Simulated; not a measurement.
Stretching the N1–N2 bond in N2 (multiplicity 1 held). Energies count from the point at 1.091 Å.


Restricted levels (R-, RO-) in cc, def2 and unpolarised 6-31G sets keep to the state of the molecule at rest. Unrestricted levels (U-) break spin symmetry where that is lower. Active spaces are followed from rest. Curves can end on different states.

Frozen-core correlation.

The values were computed with an electronic-structure code. Values without a source in brackets are computed.

```tsv
level	energy at R = 4.364 Å (kJ/mol)
R-HF/cc-pVTZ	2903.4
U-HF/cc-pVTZ	481.2
R-PBE/cc-pVTZ	1610.3
U-PBE/cc-pVTZ	(withheld)
R-B3LYP/cc-pVTZ	(withheld)
U-wB97X-V/cc-pVTZ	962.4
U-SCS-MP2/cc-pVTZ	964.9
FIC-NEVPT4(SD) on CASSCF(10,8)/cc-pVTZ	901.9
FIC-MRCISD+Q on CASSCF(10,8)/cc-pVTZ	903.0
```

### Question
Some entries are withheld; supply them.

### Answer

- U-PBE/cc-pVTZ, energy at R = 4.364 Å (kJ/mol): 1016.2
- R-B3LYP/cc-pVTZ, energy at R = 4.364 Å (kJ/mol): 1862.4

Doubts at one or more of the structures used: a restricted determinant that unrestricted orbitals would lower (R-HF/cc-pVTZ, R-PBE/cc-pVTZ, R-B3LYP/cc-pVTZ); a spin-contaminated determinant (U-HF/cc-pVTZ, U-PBE/cc-pVTZ, U-wB97X-V/cc-pVTZ, U-SCS-MP2/cc-pVTZ).
